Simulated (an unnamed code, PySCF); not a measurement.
Complex: H2O (SMILES O) (first 3 atoms) with H2O (SMILES O); geometry from B3LYP-D3(BJ)/def2-TZVP, rigid monomers moved along the line of their centres of mass till O1···H5 is 1.74 Å.
(charge 0, multiplicity 1):
```xyz
6

O     -0.0923     0.2460     0.6045
H      0.7779     0.2731     0.1918
H     -0.5507    -0.4981     0.1986
O      0.2490    -0.3335     3.2231
H      0.0888    -0.0575     2.3064
H     -0.1466     0.3519     3.7692
```

Monomers are frozen at their geometry in the pair; levels with a basis set take the counterpoise correction. Rows marked so take none.

Cores are frozen in the correlated methods. Rows in 6-31G* carry no dispersion term and start afresh at each structure (6-31G* with six Cartesian d functions).

The values were computed with the unnamed code with Gaussian orbitals; PySCF for 6-31G* rows, the dispersion terms.

Task: Estimate the interaction energy that CCSD/aug-cc-pVTZ returns for this input.

Result: -3.6 kcal/mol

Task: Estimate the interaction energy that r2SCAN-D3(BJ)/def2-TZVPPD returns for this input.

Result: -4.8 kcal/mol

Task: Predict the interaction energy from B3LYP/6-31G* (no counterpoise).

Result: -6.8 kcal/mol
